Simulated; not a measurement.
Born–Oppenheimer molecular dynamics of CH$_{5}$B (7 atoms, charge 0, multiplicity 1). It starts at the highest image of a converged band. Of that band: Neighbouring images differ by up to 2.7 eV, so the band resolves the path poorly. A vibrational analysis at the climbing image gives one clearly imaginary mode, 1079i cm⁻¹: a first-order saddle point.

Level of theory: RKS B3LYP/def2-mTZVP.

* ensemble: NVE (velocity Verlet)
* time step: 0.5 fs
* steps asked: 200
* starting velocities drawn for: 100 K
* seed: 7633

First frame:

```xyz
7
Properties=species:S:1:pos:R:3
B -0.353 0.061 0.467
H 0.772 0.297 1.026
C 1.732 0.018 0.102
H 1.827 -1.026 -0.178
H 1.759 0.678 -0.761
H 2.493 0.298 0.829
H -0.477 -0.326 -0.651
```

Q: What does the run give?

A: All steps were run.

```yaml
steps_done: 200
time_covered: 100 fs
mean_temperature_over_the_second_half: 827 K
spread_of_the_potential_energy_over_the_second_half: 2.4 meV per atom
mean_potential_energy_of_the_second_half_above_the_start: -67.1 meV per atom
```

The conserved energy stayed within 0.082 meV per atom of its start (net change 0.049 meV per atom), so the integration is sound. The kinetic energy rose, since the run started high on the potential surface and went downhill. It ends in pieces (BH + CH4), so much of that is their flight and rotation, not heat. A run of 0.1 ps of so small a system gives no equilibrium averages. The orbitals stay closed-shell, which can raise the energy where a bond breaks towards radicals; this wasn't checked here.

Q: What happens to the structure?

A: Between its relaxed ends the band would form H2–C3 and break B1–H2, B1–C3. These pairs go: H2–C3 1.36 → 1.13 Å, B1–H2 1.28 → 4.33 Å, B1–C3 2.12 → 4.69 Å. In the last frame they stand as after the step (other bonds may differ from the relaxed reactants and products). It ends as BH + CH4. Pairs count as bonded within 1.25 times the sum of covalent radii (0.12 Å more for H–H). The details hang on the random start.

Q: How do temperature and energy run in time?

A: 
```csv
time (fs),T (K),potential energy less start (eV),conserved less start (meV/atom)
0,100,0.000,0.00
8,37,0.041,0.05
16,65,0.023,0.03
24,176,-0.049,0.03
32,402,-0.195,0.01
40,564,-0.300,0.07
48,756,-0.424,-0.02
56,789,-0.445,0.06
64,863,-0.493,-0.03
72,817,-0.463,0.05
80,847,-0.483,-0.01
88,820,-0.465,0.05
96,853,-0.487,-0.03
```

Run time: 3.4 min on 1 thread of Arm Neoverse V1 (shared host), peak memory 0.089 GiB.
